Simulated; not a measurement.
The same path of BH₇OSi (10 atoms, charge 0, multiplicity 1) was run twice with different band settings. Lost on the way: B1–H2, O5–H10. Made: H2–H10.

Computed with RKS PBE0-D4/def2-SVP.

Relaxed end points:

```xyz
10
Properties=species:S:1:pos:R:3
B -0.136 -0.115 0.165
H -0.527 0.235 1.268
H 0.788 0.522 -0.303
H -1.053 -0.324 -0.630
O 0.422 -1.648 0.370
Si -0.745 -2.796 -0.175
H -0.191 -4.104 0.282
H -2.058 -2.542 0.468
H -0.773 -2.717 -1.652
H 0.919 -1.792 1.183
```

```xyz
10
Properties=species:S:1:pos:R:3
B 0.527 -0.480 -0.729
H -1.209 0.017 2.417
H 1.512 0.197 -0.533
H -0.400 -0.080 -1.408
O 0.482 -1.707 -0.174
Si -0.671 -2.933 -0.205
H -0.046 -4.132 -0.828
H -1.057 -3.229 1.202
H -1.862 -2.496 -0.993
H -0.630 -0.440 2.226
```

Common settings: movable images 5; climbing image yes; spring 5.0 eV/Å²; optimiser quadratic models (default); force threshold 0.03 eV/Å; iteration limit 60; end points relaxed.

| run | start path |
| --- | --- |
| 1 | through a guess of the saddle point |
| 2 | straight line |

What does each run give, and how far can it be trusted?

Run 1: converged after 36 iterations, highest image 0.861 eV above the first end. Neighbouring images differ by up to 1.3 eV, so the band resolves the path poorly. A vibrational analysis at the climbing image gives one clearly imaginary mode, 1311i cm⁻¹: a first-order saddle point.
Run 2: converged after 27 iterations, highest image 0.861 eV above the first end. Neighbouring images differ by up to 1.2 eV, so the band resolves the path poorly. Another band between the same ends (5 images) ends at a top of the same energy, where a vibrational analysis finds 1 clearly imaginary mode.
The orbitals stay closed-shell, which can raise the energy where a bond breaks towards radicals; this wasn't checked here.

Wall times: PBE0-D4/def2-SVP relaxation (2 runs, 10 atoms), 26 to 37 s each; PBE0-D4/def2-SVP vibrational analysis, 56 s; PBE0-D4/def2-SVP path search (2 runs, 10 atoms), 3 to 4 min each. They ran on 2 threads of Arm Neoverse V1. Launch command: `dft run input.yaml --threads 2 --pin off --max-ram 3072MiB --backend cpu --events-out ev --progress --plain --runs-dir out`. Each time covers all that its run computed. The hosts were shared, and the program was a development build.
